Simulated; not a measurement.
Species: C4H8, SMILES `[CH2]CC[CH2]` (charge 0, multiplicity 3).

Problem. Give a relaxed geometry from B3LYP-D3(BJ)/def2-TZVP run with an electronic-structure code.

Solution. This is not unique; one that fits is the end point of this relaxation (other conformers can exist; outside a Z-matrix the atoms follow the SMILES, hydrogens last).
Z-matrix (Å, degrees):
```
C
H 1 1.0952
H 1 1.1018 2 105.14
C 1 1.4834 2 110.16 3 -118.71
H 4 1.0810 1 121.27 2 29.80
H 4 1.0824 5 117.78 1 -172.68
C 1 1.5384 2 109.44 3 115.64
H 7 1.0950 1 109.43 2 -179.90
H 7 1.1018 8 105.19 1 115.62
C 7 1.4834 8 110.18 9 118.73
H 10 1.0809 7 121.32 8 -28.62
H 10 1.0824 11 117.78 7 172.72
```
